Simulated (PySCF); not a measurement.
Isomers of C4H5N, one conformer each. Computed, not measured: core-valence-separated Tamm–Dancoff BHandHLYP/aug-pcX-1 (pcseg-1 on H) in PySCF, non-relativistic, gas phase, PBE0-D3(BJ)/def2-SVP geometry. Absolute energies from this functional tend to lie a few eV below measured edges; no shift was applied.

P. `N#CC1CC1`
Q. `[C-]#[N+]CC=C`

Main lines, eV (oscillator strength):
1. C K: 284.0 (0.062), 284.2 (0.063), 286.1 (0.065), 286.2 (0.051), 286.6 (0.011); N K: 397.1 (0.064), 397.5 (0.061), 402.5 (0.007)
2. C K: 282.5 (0.060), 282.8 (0.063), 283.2 (0.081), 283.3 (0.080), 286.0 (0.010); N K: 398.7 (0.093)
Listed: the first five lines at most of each edge with a tenth or more of its strongest line's intensity; roots within 0.03 eV on the same or equivalent atoms are summed. Only the lowest roots were sought, and the top ones are left out.

Q: Which spectrum belongs to which isomer?

A: 1 = P, 2 = Q.
- P: first C line listed at 284.0 eV, hole on the nitrile carbon (1s→π*); first N line listed at 397.1 eV, hole on the nitrile nitrogen (1s→π*).
- Q: first C line listed at 282.5 eV, hole on the terminal =CH2 carbon (1s→π*); first N line listed at 398.7 eV, hole on the isocyanide nitrogen (1s→π*).

Q: What are the ground-state energies of the isomers at BHandHLYP/aug-pcX-1 (pcseg-1 on H), relative to the lowest?

A: P 0.0, Q 73.8 kJ/mol (electronic energies on these geometries, no dispersion or zero-point terms).

Of two timed runs behind this (inputs of 10 atoms), the shorter took 9.6 s of wall time and the longer 10 s, on one thread of Arm Neoverse V1 (where recorded). Some hosts were shared with other jobs, which can slow a run.
